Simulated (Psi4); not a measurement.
# UPBE0/def2-TZVP run of CH4N (methyl amino radical)

What is the energy change on altering one bond length of CH4N (methyl amino radical) at UPBE0/def2-TZVP? 

The calculation is run with Psi4 1.11.

1 further run of the same task is left out (set aside as unsound or not needed).

## (1) The molecule

The species is CH4N (6 atoms), meant as a doublet with charge 0. As SMILES, `C[NH]`. The coordinates come from a PBE0-D4/def2-TZVP relaxation.

Bond lengths: C1–N2 1.430 Å, C1–H3 1.101 Å, C1–H4 1.091 Å, C1–H5 1.101 Å, N2–H6 1.025 Å. Angles: C1–N2–H6 106.9°, N2–C1–H3 111.4°, N2–C1–H4 110.8°, N2–C1–H5 111.7°, H3–C1–H4 108.5°, H3–C1–H5 105.6°, H4–C1–H5 108.6°.

## (2) Energy and forces at UPBE0/def2-TZVP

The input, ch4n.xyz:

```xyz
6
CH4N
C     -0.068100    -0.273300    -0.237300
N     -0.284200     0.423100     0.992400
H     -0.267300     0.373500    -1.106000
H     -0.712900    -1.151300    -0.303700
H      0.978900    -0.597100    -0.342200
H      0.353600     1.225100     0.996700
```

The input, calc.py:

```python
import psi4

psi4.set_memory(1600000000)
psi4.set_num_threads(1)
psi4.core.set_output_file('ch4n.out', False)

with open('ch4n.xyz') as f:
    atoms = ''.join(f.readlines()[2:])
m = psi4.geometry('0 2\n' + atoms + 'symmetry c1\nno_reorient\nno_com')

options = {'basis': 'def2-TZVP', 'reference': 'uks', 'puream': True, 'e_convergence': 1e-09, 'd_convergence': 1e-08, 'scf_type': 'pk', 'dft_radial_points': 99, 'dft_spherical_points': 590, 'maxiter': 200}
psi4.set_options(options)

E, wfn = psi4.gradient('pbe0', return_wfn=True)
psi4.oeprop(wfn, 'DIPOLE', 'QUADRUPOLE', 'LOWDIN_CHARGES', title='PBE0')
print('gradient / Eh bohr^-1')
print(E.np.round(6))
print(f'energy = {wfn.energy():.10f} Eh')
```

The run is started by

```bash
$ python calc.py
```

ch4n.out:

```text
[...]
  Running in c1 symmetry.
[...]
  Nuclear repulsion =   36.269361583998482
[...]
  Multiplicity = 2
[...]
  Nalpha       = 9
  Nbeta        = 8
[...]
    Number of basis functions: 86
[...]
   @UKS iter   1:   -94.91562973236039   -3.71806e-01   7.33769e-03 ADIIS/DIIS
[...]
   @UKS iter  12:   -95.11279557670497   -2.84217e-12   4.26286e-09 DIIS
[...]
   @S^2 Observed:                7.543913356E-01
[...]
  @UKS Final Energy:   -95.11279557670497
   => Energetics <=
    Nuclear Repulsion Energy =             36.2693615839984815
    One-Electron Energy =                -199.3981530098591293
    Two-Electron Energy =                  78.3943594243266517
    DFT Exchange-Correlation Energy =     -10.3783635751709760
    Empirical Dispersion Energy =           0.0000000000000000
    VV10 Nonlocal Energy =                  0.0000000000000000
    Total Energy =                        -95.1127955767049684
[...]
  -Total Gradient:
     Atom            X                  Y                   Z
    ------   -----------------  -----------------  -----------------
       1        0.000057934482    -0.000043955444     0.000063572285
       2       -0.000067570153     0.000006154439    -0.000036431339
       3       -0.000029548834     0.000018720838    -0.000006796180
       4        0.000009997255     0.000021890706    -0.000000599475
       5       -0.000007788928     0.000005324713    -0.000020858685
       6        0.000037001053    -0.000008179847     0.000001033206
[...]
 Multipole Moments:
 ------------------------------------------------------------------------------------
     Multipole            Electronic (a.u.)      Nuclear  (a.u.)        Total (a.u.)
 ------------------------------------------------------------------------------------
 L = 1.  Multiply by 2.5417464519 to convert [e a0] to [Debye]
 Dipole X            :          4.3481563           -3.8658127            0.4823435
 Dipole Y            :         -2.0861577            2.2149480            0.1287903
 Dipole Z            :         -9.6169987            9.0098362           -0.6071625
 Magnitude           :                                                    0.7860589
 L = 2.  Multiply by 1.3450342976 to convert [e a0^2] to [Debye ang]
 Quadrupole XX       :        -18.3852674            8.0569187          -10.3283487
 Quadrupole XY       :          1.2444968           -0.5728894            0.6716074
[...]
```

On the terminal:

```text
gradient / Eh bohr^-1
[[ 5.8e-05 -4.4e-05  6.4e-05]
 [-6.8e-05  6.0e-06 -3.6e-05]
 [-3.0e-05  1.9e-05 -7.0e-06]
 [ 1.0e-05  2.2e-05 -1.0e-06]
 [-8.0e-06  5.0e-06 -2.1e-05]
 [ 3.7e-05 -8.0e-06  1.0e-06]]
energy = -95.1127955767 Eh
```

Run time: 32 s. Hardware: 1 thread of Intel Xeon Platinum 8375C at 2.90GHz (Ice Lake), shared host; peak memory 0.73 GiB.

## (3) The distorted shape: the energy at UPBE0/def2-TZVP

The input, job.dat:

```
memory 1.6 GB

molecule {
  0 2
  C
  N 1 1.429627
  H 1 1.9822 2 111.41279
  H 1 1.091357 2 110.78822 3 -120.92003
  H 1 1.100936 4 108.63069 2 122.98942
  H 2 1.024701 1 106.90452 4 179.42107
  symmetry c1
}

set globals {
  basis                def2-TZVP
  reference            uks
  puream               true
  e_convergence        1e-09
  d_convergence        1e-08
  scf_type             pk
  dft_radial_points    99
  dft_spherical_points 590
  maxiter              200
}

energy('pbe0')
print_variables()
```

The run is started by

```bash
$ psi4 job.dat job.out -n 1
```

job.out:

```text
[...]
  Running in c1 symmetry.
[...]
  Nuclear repulsion =   34.304651427083684
[...]
  Multiplicity = 2
[...]
  Nalpha       = 9
  Nbeta        = 8
[...]
    Number of basis functions: 86
[...]
   @UKS iter   1:   -94.61050735554572   -2.75955e-01   8.98096e-03 ADIIS/DIIS
[...]
   @UKS iter  17:   -95.00924117258643   -3.78009e-12   7.19787e-09 DIIS
[...]
   @S^2 Observed:                9.014277037E-01
[...]
    Orbital Energies [Eh]
    ---------------------
    Alpha Occupied:
       1A    -14.416132     2A    -10.291245     3A     -0.912086
       4A     -0.657844     5A     -0.490283     6A     -0.432466
       7A     -0.389889     8A     -0.310614     9A     -0.291020
    Alpha Virtual:
      10A     -0.051857    11A      0.055760    12A      0.087572
      13A      0.124586    14A      0.154641    15A      0.226945
      16A      0.251693    17A      0.266991    18A      0.304242
      19A      0.352464    20A      0.388072    21A      0.396291
      22A      0.400273    23A      0.463620    24A      0.480942
      25A      0.506872    26A      0.585485    27A      0.682388
[...]
  @UKS Final Energy:   -95.00924117258643
   => Energetics <=
    Nuclear Repulsion Energy =             34.3046514270836838
    One-Electron Energy =                -195.3138707763506545
    Two-Electron Energy =                  76.2525043444262138
    DFT Exchange-Correlation Energy =     -10.2525261677456694
    Empirical Dispersion Energy =           0.0000000000000000
    VV10 Nonlocal Energy =                  0.0000000000000000
    Total Energy =                        -95.0092411725864281
[...]
 Multipole Moments:
 ------------------------------------------------------------------------------------
     Multipole            Electronic (a.u.)      Nuclear  (a.u.)        Total (a.u.)
 ------------------------------------------------------------------------------------
 L = 1.  Multiply by 2.5417464519 to convert [e a0] to [Debye]
 Dipole X            :         -0.1914608            0.7106778            0.5192170
 Dipole Y            :         -1.1067750            1.0862854           -0.0204896
 Dipole Z            :          1.9315479           -2.3309144           -0.3993664
 Magnitude           :                                                    0.6553622
[...]
```

It took 37 s on 1 thread of Intel Xeon Platinum 8375C at 2.90GHz (Ice Lake), shared host; peak memory 0.72 GiB.

## (4) Summary of results

At UPBE0/def2-TZVP:

```
                                                         quantity         value
                                        first shape: total energy  -95.11280 Eh
                                       first shape: dipole moment        2.00 D
                  first shape: HOMO energy (highest over α and β)      -7.67 eV
                   first shape: LUMO energy (lowest over α and β)      -2.09 eV
                                                first shape: ⟨S²⟩         0.754
                            first shape: largest force on an atom    0.005 eV/Å
                                    distorted shape: total energy  -95.00924 Eh
                                   distorted shape: dipole moment        1.67 D
              distorted shape: HOMO energy (highest over α and β)      -7.64 eV
               distorted shape: LUMO energy (lowest over α and β)      -2.90 eV
                                            distorted shape: ⟨S²⟩         0.901
energy change with the C1–H3 bond stretched from 1.101 to 1.982 Å      2.818 eV
```

**Reading.** With the C1–H3 bond stretched from 1.101 to 1.982 Å the energy rises by 2.82 eV (272 kJ/mol). ⟨S²⟩ (distorted shape) is 0.90 where a pure doublet has 0.75: the reference is spin-contaminated.
